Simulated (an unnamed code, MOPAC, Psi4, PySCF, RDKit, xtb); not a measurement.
Pair of molecules: C2H2 (SMILES C#C) (first 4 atoms) with C2H2 (SMILES C#C); geometry from B3LYP-D3(BJ)/def2-TZVP, rigid monomers moved along the line of their centres of mass till H4···C6 is 3.76 Å.
(charge 0, multiplicity 1):
```json
[
 {"atom": "C", "x (Å)": "0.0274", "y (Å)": "-0.0638", "z (Å)": "-1.1616"},
 {"atom": "C", "x (Å)": "-0.0176", "y (Å)": "0.0086", "z (Å)": "0.0329"},
 {"atom": "H", "x (Å)": "0.0669", "y (Å)": "-0.1278", "z (Å)": "-2.2216"},
 {"atom": "H", "x (Å)": "-0.0559", "y (Å)": "0.0714", "z (Å)": "1.0955"},
 {"atom": "C", "x (Å)": "-0.3603", "y (Å)": "0.5232", "z (Å)": "4.8870"},
 {"atom": "C", "x (Å)": "0.3437", "y (Å)": "-0.4414", "z (Å)": "4.8028"},
 {"atom": "H", "x (Å)": "-0.9848", "y (Å)": "1.3799", "z (Å)": "4.9657"},
 {"atom": "H", "x (Å)": "0.9684", "y (Å)": "-1.2984", "z (Å)": "4.7277"}
]
```

```
level                                                     interaction energy (kcal/mol)  minus MP2/CBS(aug-cc-pVDZ, aug-cc-pVTZ) + ΔCCSD(T)/aug-cc-pVDZ  cost
--------------------------------------------------------  -----------------------------  --------------------------------------------------------------  ----
UFF                                                                               -0.27                                                            0.39     -
GFN-FF                                                                            -0.30                                                            0.36     -
AM1                                                                               -0.09                                                            0.57     -
PM3                                                                               -0.14                                                            0.52     -
PM6                                                                               -0.12                                                            0.54     -
PM7                                                                               -0.36                                                            0.30     -
GFN2-xTB                                                                          -0.61                                                            0.05     -
HF/6-31G* (no counterpoise)                                                       -0.80                                                           -0.14     -
HF/aug-cc-pVTZ                                                                    -0.52                                                            0.14     -
BP86/6-31G* (no counterpoise)                                                     -0.59                                                            0.07     -
r2SCAN-D4/def2-TZVPPD                                                             -0.65                                                            0.01    ×1
B3LYP/6-31G*                                                                      -0.44                                                            0.22     -
B3LYP/def2-TZVPPD                                                                 -0.38                                                            0.28    ×1
PBE0-D3(BJ)/def2-TZVPPD                                                           -0.78                                                           -0.12    ×1
M06-2X/6-31G* (no counterpoise)                                                   -0.87                                                           -0.21     -
MP2/6-31G*                                                                        -0.55                                                            0.11     -
MP2/aug-cc-pVDZ                                                                   -0.65                                                            0.01     -
SCS-MP2/aug-cc-pVTZ                                                               -0.60                                                            0.06     -
MP2/CBS(aug-cc-pVDZ, aug-cc-pVTZ) + ΔCCSD(T)/aug-cc-pVDZ                          -0.66                                                            0.00    ×7
SAPT0/jun-cc-pV(D+d)Z                                                             -0.70                                                           -0.04     -
```

 The comparison column counts from a level with limits of its own.

The rows run from -0.87 (M06-2X/6-31G* (no counterpoise)) to -0.09 kcal/mol (AM1).

Interaction energies are E(AB) − E(A) − E(B) at the monomers' geometry in the complex; basis-set methods are counterpoise corrected. Rows marked so take none. RDKit's UFF carries no charges.

Frozen-core correlation. CBS: X⁻³ extrapolation of the correlation energy, Hartree–Fock from the larger set. Rows in 6-31G* carry no dispersion term and start afresh at each structure (6-31G* with six Cartesian d functions). MP2/6-31G* freezes PySCF's default core. The state that AM1, PM3, PM6, PM7 reach isn't checked; PM7 holds dispersion and hydrogen-bond terms.

Run with the unnamed code (Gaussian orbitals); MOPAC for AM1, PM3, PM6, PM7 (differences of heats of formation); Psi4 for SAPT; PySCF for 6-31G* rows, the dispersion terms; RDKit for the force fields; xtb for the GFN methods. Each number belongs to the level named beside it.

Costs are rough ratios of core time to PBE/def2-TZVPPD (about 5 s over the structures, on one shared machine); a dash marks a level with no comparable run of its own.

The unnamed code is a program for electronic structure.
